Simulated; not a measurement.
Born–Oppenheimer molecular dynamics of BH4NO (7 atoms, charge 0, multiplicity 1). It starts from a relaxed structure.

Computed with RKS BHLYP-D4/def2-mTZVP.

```json
{
 "ensemble": "NVT, Nosé–Hoover chain",
 "time step": "0.5 fs",
 "steps asked": "166",
 "set temperature": "200 K",
 "thermostat": "time constant 20 fs, chain length 3",
 "seed": "736497"
}
```

Frames 0.5 fs apart, positions in Å, forces in eV/Å.

Velocities at 30.0 fs (Å/ps):

```
B 1.10 -1.48 3.60
O 1.36 -0.89 -1.18
H -2.31 19.57 -25.44
N -0.36 1.13 0.35
H -10.87 -7.33 23.49
H -20.67 1.61 -17.47
H 5.46 0.44 -5.34
```

```xyz
7
Properties=species:S:1:pos:R:3:forces:R:3 time_fs=30.0 energy_less_start_eV=0.059 T=227
B 0.057 0.076 -0.007 -0.10 -0.08 0.27
O -0.012 -0.508 1.227 0.86 -0.12 -0.38
H -0.826 -0.530 1.695 -0.72 0.21 0.08
N 1.254 -0.011 -0.715 -0.79 0.15 0.36
H 2.071 -0.413 -0.321 0.47 -0.13 -0.10
H 1.333 0.477 -1.573 0.46 0.04 -0.36
H -0.840 0.666 -0.515 -0.17 -0.07 0.14
7
Properties=species:S:1:pos:R:3:forces:R:3 time_fs=30.5 energy_less_start_eV=0.063 T=225
B 0.058 0.076 -0.006 -0.07 -0.02 0.11
O -0.011 -0.508 1.226 0.99 -0.12 -0.43
H -0.828 -0.520 1.682 -0.92 0.19 0.24
N 1.254 -0.010 -0.715 -0.77 0.26 0.17
H 2.066 -0.417 -0.310 0.42 -0.04 -0.24
H 1.323 0.478 -1.582 0.52 -0.17 -0.01
H -0.838 0.666 -0.517 -0.18 -0.09 0.17
7
Properties=species:S:1:pos:R:3:forces:R:3 time_fs=31.0 energy_less_start_eV=0.071 T=217
B 0.058 0.075 -0.004 -0.04 0.04 -0.05
O -0.011 -0.509 1.226 0.98 -0.14 -0.39
H -0.832 -0.509 1.670 -0.97 0.17 0.32
N 1.253 -0.009 -0.714 -0.70 0.34 0.00
H 2.062 -0.421 -0.298 0.34 0.05 -0.40
H 1.315 0.478 -1.592 0.57 -0.36 0.32
H -0.836 0.666 -0.519 -0.19 -0.10 0.20
7
Properties=species:S:1:pos:R:3:forces:R:3 time_fs=31.5 energy_less_start_eV=0.080 T=206
B 0.059 0.074 -0.002 -0.01 0.11 -0.22
O -0.010 -0.509 1.225 0.82 -0.15 -0.25
H -0.839 -0.498 1.658 -0.86 0.14 0.31
N 1.253 -0.009 -0.714 -0.60 0.38 -0.12
H 2.059 -0.425 -0.288 0.24 0.15 -0.55
H 1.307 0.478 -1.600 0.62 -0.53 0.60
H -0.834 0.666 -0.521 -0.20 -0.11 0.23
7
Properties=species:S:1:pos:R:3:forces:R:3 time_fs=32.0 energy_less_start_eV=0.090 T=195
B 0.059 0.073 0.000 0.01 0.18 -0.38
O -0.008 -0.510 1.224 0.50 -0.16 -0.05
H -0.848 -0.487 1.647 -0.61 0.11 0.24
N 1.252 -0.008 -0.714 -0.49 0.39 -0.19
H 2.056 -0.428 -0.279 0.13 0.24 -0.69
H 1.301 0.476 -1.608 0.66 -0.64 0.81
H -0.833 0.665 -0.522 -0.20 -0.12 0.25
7
Properties=species:S:1:pos:R:3:forces:R:3 time_fs=32.5 energy_less_start_eV=0.098 T=185
B 0.060 0.073 0.002 0.03 0.24 -0.53
O -0.007 -0.511 1.223 0.09 -0.16 0.20
H -0.858 -0.475 1.637 -0.26 0.07 0.12
N 1.251 -0.007 -0.714 -0.39 0.36 -0.18
H 2.054 -0.431 -0.271 0.04 0.32 -0.80
H 1.297 0.473 -1.613 0.69 -0.70 0.92
H -0.832 0.664 -0.523 -0.20 -0.13 0.27
7
Properties=species:S:1:pos:R:3:forces:R:3 time_fs=33.0 energy_less_start_eV=0.106 T=176
B 0.060 0.072 0.003 0.05 0.30 -0.68
O -0.006 -0.511 1.222 -0.36 -0.15 0.46
H -0.869 -0.463 1.627 0.14 0.02 0.00
N 1.250 -0.006 -0.714 -0.30 0.29 -0.12
H 2.051 -0.433 -0.266 -0.02 0.37 -0.89
H 1.294 0.468 -1.616 0.70 -0.70 0.94
H -0.832 0.663 -0.523 -0.21 -0.13 0.29
7
Properties=species:S:1:pos:R:3:forces:R:3 time_fs=33.5 energy_less_start_eV=0.111 T=170
B 0.061 0.071 0.005 0.07 0.35 -0.81
O -0.004 -0.512 1.222 -0.80 -0.12 0.69
H -0.880 -0.450 1.616 0.51 -0.05 -0.11
N 1.250 -0.005 -0.713 -0.23 0.20 0.01
H 2.049 -0.435 -0.262 -0.05 0.39 -0.94
H 1.293 0.462 -1.617 0.71 -0.64 0.85
H -0.832 0.662 -0.522 -0.21 -0.13 0.30
7
Properties=species:S:1:pos:R:3:forces:R:3 time_fs=34.0 energy_less_start_eV=0.114 T=168
B 0.062 0.071 0.006 0.08 0.39 -0.91
O -0.003 -0.512 1.221 -1.17 -0.08 0.86
H -0.889 -0.438 1.605 0.83 -0.11 -0.18
N 1.249 -0.004 -0.713 -0.20 0.09 0.19
H 2.047 -0.435 -0.261 -0.05 0.39 -0.94
H 1.293 0.453 -1.616 0.71 -0.53 0.67
H -0.833 0.660 -0.520 -0.21 -0.13 0.31
7
Properties=species:S:1:pos:R:3:forces:R:3 time_fs=34.5 energy_less_start_eV=0.114 T=170
B 0.062 0.070 0.007 0.09 0.42 -1.00
O -0.002 -0.513 1.220 -1.44 -0.04 0.98
H -0.897 -0.426 1.594 1.05 -0.18 -0.19
N 1.248 -0.003 -0.713 -0.19 -0.03 0.41
H 2.044 -0.435 -0.262 0.00 0.35 -0.90
H 1.296 0.444 -1.614 0.69 -0.38 0.40
H -0.834 0.658 -0.518 -0.20 -0.13 0.31
7
Properties=species:S:1:pos:R:3:forces:R:3 time_fs=35.0 energy_less_start_eV=0.111 T=176
B 0.063 0.070 0.009 0.10 0.44 -1.06
O -0.002 -0.514 1.220 -1.60 0.00 1.03
H -0.902 -0.414 1.583 1.16 -0.24 -0.16
N 1.247 -0.002 -0.713 -0.21 -0.15 0.64
H 2.042 -0.434 -0.265 0.09 0.28 -0.82
H 1.300 0.433 -1.610 0.67 -0.20 0.07
H -0.836 0.655 -0.515 -0.20 -0.12 0.30
7
Properties=species:S:1:pos:R:3:forces:R:3 time_fs=35.5 energy_less_start_eV=0.107 T=185
B 0.064 0.070 0.009 0.10 0.44 -1.09
O -0.001 -0.514 1.220 -1.63 0.03 1.02
H -0.904 -0.403 1.571 1.14 -0.29 -0.08
N 1.246 -0.001 -0.712 -0.25 -0.25 0.85
H 2.039 -0.432 -0.270 0.21 0.19 -0.70
H 1.305 0.422 -1.606 0.63 -0.02 -0.28
H -0.838 0.652 -0.511 -0.20 -0.11 0.29
```

Of the whole run (83 fs, mean temperature of the second half 209 K): The conserved energy stayed within 0.25 meV per atom of its start (net change 0.21 meV per atom), so the integration is sound. A run of 0.083 ps of so small a system gives no equilibrium averages.

The run took 5.2 min on 1 thread of Arm Neoverse V1 (shared host), peak memory 0.12 GiB.
